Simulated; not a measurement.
Start from `C/N=C(\N)O` and change one atom or group to get `CN=C(O)C=N`.

PBE0-D4/def2-TZVP geometries, multiplicity 1. Each molecule was computed in one conformer, which needn't be the lowest.

```csv
property,`C/N=C(\N)O`
LUMO energy (ωB97M-V/def2-TZVPP) / eV,2.29
HOMO energy (ωB97M-V/def2-TZVPP) / eV,-9.00
size of the dipole moment (B3LYP/def2-TZVPP) / D,2.04
HOMO energy (B3LYP/def2-TZVPP) / eV,-6.52
HOMO–LUMO gap (PBE0/def2-TZVPP) / eV,7.61
LUMO energy (PBE/def2-TZVPP) / eV,0.06
```

**Question.** What does the change do to each property? (Best estimate.)

**Answer.** Computed: 
| property | `CN=C(O)C=N` | shift |
| --- | --- | --- |
| LUMO energy (ωB97M-V/def2-TZVPP) / eV | 0.42 | -1.87 |
| HOMO energy (ωB97M-V/def2-TZVPP) / eV | -9.76 | -0.76 |
| size of the dipole moment (B3LYP/def2-TZVPP) / D | 1.71 | -0.33 |
| HOMO energy (B3LYP/def2-TZVPP) / eV | -7.17 | -0.65 |
| HOMO–LUMO gap (PBE0/def2-TZVPP) / eV | 5.61 | -2.00 |
| LUMO energy (PBE/def2-TZVPP) / eV | -2.76 | -2.82 |

With PBE0 the HOMO falls by 0.66 eV and the LUMO falls by 2.67 eV, so the gap narrows by about 2.01 eV. PBE moves the HOMO by -0.45 eV and ωB97M-V by -0.76 eV. Dipoles are sizes alone; their direction can turn.

B3LYP here is the variant with VWN-RPA as its local correlation; programs differ in this.

Positive LUMOs are unbound, so they and the gaps depend on the basis.

Wall times of runs on species here (11 to 12 atoms): PBE0-D4/def2-TZVPP single point (2 runs), 3 s each; B97M-V/def2-TZVPP single point, 7.5 s; wB97M-V/def2-TZVPP single point (2 runs), 9.5 to 12 s each; PBE0-D4/def2-TZVP relaxation (2 runs), 24 to 32 s each; PBE0-D4/def2-TZVP vibrational analysis, 1.7 min. They ran on 4 threads of Arm Neoverse V1 or Intel Xeon Platinum 8375C. The hosts were shared, so the times are rough. The program was a development build.
